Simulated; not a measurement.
The same path of CH5B + ClH (9 atoms, charge 0, multiplicity 1) was run twice with different band settings. Lost on the way: B1–C2, Cl8–H9. Made: B1–Cl8, C2–H9.

Method: RKS PBE0-D4/def2-SVP.

Relaxed end points:

```xyz
9
Properties=species:S:1:pos:R:3
B 0.013 -0.004 0.364
C 0.129 0.392 1.876
H -0.728 0.105 2.505
H 1.066 0.083 2.362
H 0.139 1.502 1.864
H 0.998 -0.008 -0.344
H -1.070 -0.021 -0.184
Cl 0.067 -2.576 0.539
H -1.048 -2.660 1.179
```

```xyz
9
Properties=species:S:1:pos:R:3
B -0.071 -0.690 -0.728
C -0.023 0.035 2.607
H -0.945 0.297 3.144
H 0.839 0.138 3.279
H 0.102 0.712 1.752
H 1.019 -0.187 -0.798
H -1.098 -0.065 -0.763
Cl -0.168 -2.423 -0.591
H -0.089 -1.003 2.257
```

Common settings: movable images 5; climbing image yes; spring 5.0 eV/Å²; optimiser quadratic models (default); force threshold 0.03 eV/Å; iteration limit 60; end points relaxed.

| run | start path |
| --- | --- |
| 1 | through a guess of the saddle point |
| 2 | straight line |

What does each run give, and how far can it be trusted?

Run 1: converged after 16 iterations, highest image 0.504 eV above the first end. A vibrational analysis at the climbing image gives one clearly imaginary mode, 815i cm⁻¹: a first-order saddle point.
Run 2: converged after 16 iterations, highest image 0.505 eV above the first end. Another band between the same ends (5 images) ends at a top of the same energy, where a vibrational analysis finds 1 clearly imaginary mode.
The orbitals stay closed-shell, which can raise the energy where a bond breaks towards radicals; this wasn't checked here.

Wall-clock times: PBE0-D4/def2-SVP relaxation (2 runs, 9 atoms), 27 to 60 s each; PBE0-D4/def2-SVP vibrational analysis, 73 s; PBE0-D4/def2-SVP path search (2 runs, 9 atoms), 2.7 min each. They ran on one thread of Arm Neoverse V2. Launch command: `dft run input.yaml --threads 1 --pin off --max-ram 2048MiB --backend cpu --events-out ev --progress --plain --runs-dir out`. This isn't a like-for-like benchmark. The hosts were shared with other jobs. The program was a development build.
